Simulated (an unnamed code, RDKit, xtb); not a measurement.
# C4H7ClO: ranking a sample of isomers, part 2 of 2

Which of a sample of isomers of C4H7ClO is the most stable in the gas at 298.15 K, and what are its properties? The sample is small against all isomers, and the most stable one of this formula need not be in it.

xtb, the unnamed code and PySCF; isolated molecules.

## 6. Ranking at B3LYP-D3(BJ)/def2-SVP

```csv
label,spin,r2SCAN-D4/def2-SVP (kcal/mol),"B3LYP-D3(BJ)/def2-SVP, relaxed (kcal/mol)",time
c042a,singlet,0.0,0.0,37 s
c799a,singlet,9.2,8.1,17 s
c011a,singlet,16.9,14.9,38 s
```

c042a: Bond lengths: C1–C2 1.529 Å, C2–C3 1.529 Å, C3–C4 1.509 Å, C4–Cl5 1.819 Å, C4–O6 1.185 Å, C1–H7 1.103 Å, C1–H8 1.100 Å, C1–H9 1.101 Å, C2–H10 1.102 Å, C2–H11 1.103 Å, C3–H12 1.104 Å, C3–H13 1.103 Å. Some angles: C1–C2–C3 113.7°, C2–C3–C4 113.7°, C3–C4–Cl5 111.6°, C3–C4–O6 128.0°, Cl5–C4–O6 120.5°, C1–C2–H10 109.9°, C1–C2–H11 109.8°, C3–C2–H10 108.9°, C3–C2–H11 107.7°, C2–C1–H7 111.2°.

c799a: Bond lengths: C1–C2 1.514 Å, C2–C3 1.523 Å, C3–C4 1.517 Å, C4–Cl5 1.806 Å, C2–O6 1.212 Å, C1–H7 1.102 Å, C1–H8 1.098 Å, C1–H9 1.103 Å, C3–H10 1.104 Å, C3–H11 1.104 Å, C4–H12 1.097 Å, C4–H13 1.097 Å. Some angles: C1–C2–C3 116.4°, C1–C2–O6 122.3°, C3–C2–O6 121.3°, C2–C3–C4 112.3°, C3–C4–Cl5 110.9°, C2–C1–H7 110.3°, C2–C1–H8 109.8°, C2–C1–H9 110.2°, C2–C3–H10 108.9°, C2–C3–H11 108.9°.

c011a: Bond lengths: C1–C2 1.528 Å, C2–C3 1.522 Å, C2–C4 1.532 Å, C4–Cl5 1.809 Å, C3–O6 1.205 Å, C1–H7 1.101 Å, C1–H8 1.099 Å, C1–H9 1.100 Å, C2–H10 1.107 Å, C3–H11 1.118 Å, C4–H12 1.100 Å, C4–H13 1.098 Å. Some angles: C1–C2–C3 111.7°, C1–C2–C4 111.2°, C3–C2–C4 111.5°, C2–C3–O6 124.0°, C2–C4–Cl5 112.8°, C1–C2–H10 109.9°, C3–C2–H10 105.4°, C4–C2–H10 106.7°, C2–C1–H7 110.9°, C2–C1–H8 110.3°.

## 7. Vibrations and thermal terms

The lowest few in one piece go on as finalists. In this search the thermal terms come from GFN2-xTB at its own nearest minimum. The first, c042a:

start.xyz

```xyz
13
c042a
C      2.698168     0.508227    -0.001385
C      1.851416     0.497230     1.271225
C      0.583176    -0.349963     1.158359
C     -0.458022     0.235181     0.236616
Cl    -1.884160    -0.877828     0.046041
O     -0.435354     1.282529    -0.316708
H      3.008702    -0.512115    -0.281890
H      2.140881     0.939523    -0.846372
H      3.610851     1.107920     0.137562
H      1.569792     1.527380     1.544100
H      2.445197     0.102234     2.112077
H      0.087030    -0.478750     2.135852
H      0.798936    -1.372831     0.806263
```

Started as:

```console
$ xtb start.xyz --gfn 2 --ohess tight
```

What it wrote, shortened:

```text
* xtb version 6.7.1
[...]
          :  # basis functions                  37          :
[...]
          :  # electrons                        36          :
[...]
          :  Hamiltonian                  GFN2-xTB          :
[...]
          :  net charge                          0          :
          :  unpaired electrons                  0          :
[...]
   *** convergence criteria satisfied after 13 iterations ***
[...]
   *** GEOMETRY OPTIMIZATION CONVERGED AFTER 11 ITERATIONS ***
[...]
   *** convergence criteria satisfied after 3 iterations ***
[...]
         ::                     SUMMARY                     ::
         :::::::::::::::::::::::::::::::::::::::::::::::::::::
         :: total energy             -20.752584475455 Eh    ::
         :: gradient norm              0.000186127797 Eh/a0 ::
         :: HOMO-LUMO gap              4.246811153006 eV    ::
         ::.................................................::
         :: SCC energy               -20.964645745379 Eh    ::
         :: -> isotropic ES            0.027611768074 Eh    ::
         :: -> anisotropic ES          0.000162151621 Eh    ::
         :: -> anisotropic XC          0.006086123253 Eh    ::
         :: -> dispersion             -0.007807608548 Eh    ::
         :: repulsion energy           0.212061269924 Eh    ::
         :: add. restraining           0.000000000000 Eh    ::
         :: total charge              -0.000000000000 e     ::
         :::::::::::::::::::::::::::::::::::::::::::::::::::::
[...]
        18        2.0000           -0.4326831             -11.7739 (HOMO)
        19                         -0.2766161              -7.5271 (LUMO)
[...]
molecular dipole:
                 x           y           z       tot (Debye)
 q only:        1.029      -0.352       0.711
   full:        0.777      -0.520       0.683       2.944
molecular quadrupole (traceless):
[...]
          | TOTAL ENERGY              -20.752584475609 Eh   |
          | TOTAL ENTHALPY            -20.641737395049 Eh   |
          | TOTAL FREE ENERGY         -20.681786382228 Eh   |
          | GRADIENT NORM               0.000185727404 Eh/α |
[...]
```

## 8. Thermal terms of the finalists

As xtb prints them, at 298.15 K, with its own treatment of low modes:

```csv
label,SMILES,spin,lowest mode (cm⁻¹),zero-point (kcal/mol),G − E (kcal/mol)
c042a,CCCC(=O)Cl,singlet,39,64.4,44.4
c799a,CC(=O)CCCl,singlet,41i,63.5,43.5
c011a,C[C@H](C=O)CCl,singlet,63,63.6,43.3
```

c799a keeps an imaginary mode, a small one that points to a nearly free motion; the harmonic terms are rough for it.

## 9. Last filter: a higher level

Single points at CCSD(T)/def2-SVP + MP2/def2-TZVPP - MP2/def2-SVP on the refined geometries decide the order.

c042a, CCSD(T)/def2-SVP:

input.yaml

```yaml
basis:
  gaussian: {orbitals: def2-SVP}
crystal:
  periodic: [false, false, false]
  atoms:
    - {symbol: C, position_ang: [2.698168, 0.508227, -0.001385]}
    - {symbol: C, position_ang: [1.851416, 0.497230, 1.271225]}
    - {symbol: C, position_ang: [0.583176, -0.349963, 1.158359]}
    - {symbol: C, position_ang: [-0.458022, 0.235181, 0.236616]}
    - {symbol: Cl, position_ang: [-1.884160, -0.877828, 0.046041]}
    - {symbol: O, position_ang: [-0.435354, 1.282529, -0.316708]}
    - {symbol: H, position_ang: [3.008702, -0.512115, -0.281890]}
    - {symbol: H, position_ang: [2.140881, 0.939523, -0.846372]}
    - {symbol: H, position_ang: [3.610851, 1.107920, 0.137562]}
    - {symbol: H, position_ang: [1.569792, 1.527380, 1.544100]}
    - {symbol: H, position_ang: [2.445197, 0.102234, 2.112077]}
    - {symbol: H, position_ang: [0.087030, -0.478750, 2.135852]}
    - {symbol: H, position_ang: [0.798936, -1.372831, 0.806263]}
correlation: {method: ccsd_t, frozen_orbitals: {Cl: 5, C: 1, H: 0, O: 1}}
```

Started as:

```console
$ dft run input.yaml --threads 2 --pin off --max-ram 4350MiB --events-out events.jsonl --progress --plain --runs-dir runs
```

What it wrote, shortened:

```text
Warning: RAYON_NUM_THREADS=2 ignored (pool sized by the plan → 2); use --threads N
Functional definition: HF
  name "HF"
[...]
1238 factors; integrals over basis functions are off by at most 1.2e-3 eV
[...]
mean field -18764.97865385 eV, -689.6002461696 hartree, gradient 1.1e-6 eV, S^2 0.000000; 0 other end points of the search recorded, 0 dependent functions left out
10 core orbitals not correlated: weight in the atoms' cores, before any rotation towards them, 1.000 or more for the frozen orbitals, at most 0.000 for the correlated occupied ones
reference -18764.97865385 eV, -689.6002461696 hartree; 18, 18 occupied and 95, 95 virtual orbitals, 1238 factors
second order -23.87185631 eV of doubles, -0.00000000 eV of singles
cycle   1  -24.57040814 eV  change   -7.0e-1 eV  update   1.2e-1
[...]
cycle   9  -25.37017674 eV  change   -1.3e-5 eV  update   3.1e-5
perturbative correction -0.81761752 eV, -0.0300468898 hartree
Total energy: -18791.16644812 eV, -690.5626298582 hartree
```

Run time: 20 s. Hardware: 2 threads of Intel Xeon at 2.70GHz, shared host; peak memory 0.78 GiB.

## 10. c042a at MP2/def2-TZVPP

Changes to input.yaml since step 9:

```diff
@@ -1,3 +1 @@
-basis:
-  gaussian: {orbitals: def2-SVP}
 crystal:
@@ -18,2 +16,7 @@
     - {symbol: H, position_ang: [0.798936, -1.372831, 0.806263]}
-correlation: {method: ccsd_t, frozen_orbitals: {Cl: 5, C: 1, H: 0, O: 1}}
+basis:
+  gaussian:
+    orbitals: def2-TZVPP
+correlation:
+  method: mp2
+  frozen_orbitals: {Cl: 5, C: 1, H: 0, O: 1}
```

Started as:

```console
$ dft run input.yaml --threads 2 --pin off --max-ram 4350MiB --events-out events.jsonl --progress --plain --runs-dir runs
```

What it wrote:

```text
Warning: RAYON_NUM_THREADS=2 ignored (pool sized by the plan → 2); use --threads N
Functional definition: HF
  name "HF"
  exchange = exact_x
  correlation = 0
1756 factors; integrals over basis functions are off by at most 1.2e-3 eV
mean field evaluation 1: about -18771.1601 eV, gradient 4.6e1 eV
mean field evaluation 2: about -18771.4498 eV, gradient 4.6e1 eV
mean field evaluation 4: about -18776.3034 eV, gradient 6.1e0 eV
mean field evaluation 8: about -18776.4332 eV, gradient 6.0e-1 eV
mean field -18776.43666232 eV, -690.0213202145 hartree, gradient 9.7e-6 eV, S^2 0.000000; 0 other end points of the search recorded, 0 dependent functions left out
10 core orbitals not correlated: weight in the atoms' cores, before any rotation towards them, 1.000 or more for the frozen orbitals, at most 0.000 for the correlated occupied ones
reference -18776.43666232 eV, -690.0213202145 hartree; 18, 18 occupied and 267, 267 virtual orbitals, 1756 factors
second order -29.93248980 eV of doubles, -0.00000000 eV of singles
Total energy: -18806.36915213 eV, -691.1213189258 hartree
```

It took 13 s on 2 threads of Intel Xeon at 2.70GHz, shared host; peak memory 0.87 GiB.

## 11. c799a at CCSD(T)/def2-SVP

input.yaml

```yaml
basis:
  gaussian: {orbitals: def2-SVP}
crystal:
  periodic: [false, false, false]
  atoms:
    - {symbol: C, position_ang: [-0.220168, 1.210762, -2.019619]}
    - {symbol: C, position_ang: [0.533741, 0.688533, -0.814461]}
    - {symbol: C, position_ang: [-0.149345, -0.412771, -0.014436]}
    - {symbol: C, position_ang: [0.680324, -0.859167, 1.174978]}
    - {symbol: Cl, position_ang: [-0.161759, -2.166785, 2.092904]}
    - {symbol: O, position_ang: [1.621229, 1.117056, -0.495789]}
    - {symbol: H, position_ang: [-0.428815, 0.390378, -2.725905]}
    - {symbol: H, position_ang: [0.370297, 1.990074, -2.518248]}
    - {symbol: H, position_ang: [-1.195241, 1.622189, -1.710545]}
    - {symbol: H, position_ang: [-1.139973, -0.054055, 0.315418]}
    - {symbol: H, position_ang: [-0.355924, -1.265248, -0.684941]}
    - {symbol: H, position_ang: [1.654086, -1.252011, 0.857948]}
    - {symbol: H, position_ang: [0.860232, -0.030408, 1.870656]}
total_charge: 0
correlation: {method: ccsd_t, frozen_orbitals: {Cl: 5, C: 1, H: 0, O: 1}}
```

Started as:

```console
$ dft run input.yaml --threads 2 --pin off --max-ram 4350MiB --events-out events.jsonl --progress --plain --runs-dir runs
```

What it wrote, shortened:

```text
Warning: RAYON_NUM_THREADS=2 ignored (pool sized by the plan → 2); use --threads N
Functional definition: HF
  name "HF"
[...]
1236 factors; integrals over basis functions are off by at most 1.1e-3 eV
[...]
mean field -18764.86709782 eV, -689.5961465611 hartree, gradient 2.1e-6 eV, S^2 0.000000; 0 other end points of the search recorded, 0 dependent functions left out
10 core orbitals not correlated: weight in the atoms' cores, before any rotation towards them, 1.000 or more for the frozen orbitals, at most 0.000 for the correlated occupied ones
reference -18764.86709782 eV, -689.5961465611 hartree; 18, 18 occupied and 95, 95 virtual orbitals, 1236 factors
second order -23.59983460 eV of doubles, -0.00000000 eV of singles
cycle   1  -24.42110985 eV  change   -8.2e-1 eV  update   1.1e-1
[...]
cycle   9  -25.20239087 eV  change   -2.7e-5 eV  update   2.3e-5
perturbative correction -0.77464964 eV, -0.0284678493 hartree
Total energy: -18790.84413833 eV, -690.5507851922 hartree
```

Wall time 18 s (2 threads of Intel Xeon at 2.70GHz, shared host); peak memory 0.78 GiB.

## 12. Free energies and the winner

Energies in kcal/mol from c042a; G adds the thermal terms to the CCSD(T)/def2-SVP + MP2/def2-TZVPP - MP2/def2-SVP energy. The columns left of the relaxed level are at the tight-binding geometries.

```csv
label,SMILES,spin,GFN2-xTB,HF/STO-3G,r2SCAN-D4/def2-SVP,B3LYP-D3(BJ)/def2-SVP,HF/def2-SVP,MP2/def2-SVP,CCSD(T)/def2-SVP + MP2/def2-TZVPP - MP2/def2-SVP,G,share at equilibrium,T1
c042a,CCCC(=O)Cl,singlet,0.0,0.0,0.0,0.0,0.0,0.0,0.0,0.0,100.0 %,0.012
c799a,CC(=O)CCCl,singlet,8.7,6.4,9.2,8.1,2.6,8.8,5.7,4.7,< 0.1 %,0.012
c011a,C[C@H](C=O)CCl,singlet,17.0,13.3,16.9,14.9,10.6,14.5,12.3,11.1,< 0.1 %,0.012
```

Lowest found: c042a, `CCCC(=O)Cl`, a singlet. Bond lengths: C1–C2 1.529 Å, C2–C3 1.529 Å, C3–C4 1.509 Å, C4–Cl5 1.819 Å, C4–O6 1.185 Å, C1–H7 1.103 Å, C1–H8 1.100 Å, C1–H9 1.101 Å, C2–H10 1.102 Å, C2–H11 1.103 Å, C3–H12 1.104 Å, C3–H13 1.103 Å. Some angles: C1–C2–C3 113.7°, C2–C3–C4 113.7°, C3–C4–Cl5 111.6°, C3–C4–O6 128.0°, Cl5–C4–O6 120.5°, C1–C2–H10 109.9°, C1–C2–H11 109.8°, C3–C2–H10 108.9°, C3–C2–H11 107.7°, C2–C1–H7 111.2°.

```xyz
13

C     2.6982    0.5082   -0.0014
C     1.8514    0.4972    1.2712
C     0.5832   -0.3500    1.1584
C    -0.4580    0.2352    0.2366
Cl   -1.8842   -0.8778    0.0460
O    -0.4354    1.2825   -0.3167
H     3.0087   -0.5121   -0.2819
H     2.1409    0.9395   -0.8464
H     3.6109    1.1079    0.1376
H     1.5698    1.5274    1.5441
H     2.4452    0.1022    2.1121
H     0.0870   -0.4788    2.1359
H     0.7989   -1.3728    0.8063
```

## 13. Results

This closing draws on all 2 parts.

```
                                 quantity                                                                     value
                   lowest structure found                                                       CCCC(=O)Cl, singlet
                            next finalist                             CC(=O)CCCl, singlet, 4.7 kcal/mol higher in G
share at equilibrium, among the finalists                                                                   100.0 %
                                   funnel  40 starts, 40 minima at GFN2-xTB, 18 screening runs, 3 relaxed, 3 ranked
```

In words: The search ends on `CCCC(=O)Cl`. Among the finalists first place is clear (4.7 kcal/mol); structures outside the list aren't covered. GFN2-xTB, HF/STO-3G, r2SCAN-D4/def2-SVP, B3LYP-D3(BJ)/def2-SVP, HF/def2-SVP and MP2/def2-SVP already put its bonding pattern lowest among the structures in one piece. 22 minima inside the window were never screened. The search is not exhaustive (a finite list of starts, one conformer a finalist), so a lower isomer can't be ruled out. Only 14 drawn patterns were tried, so whole families of isomers are missing, and the result ranks this sample alone.
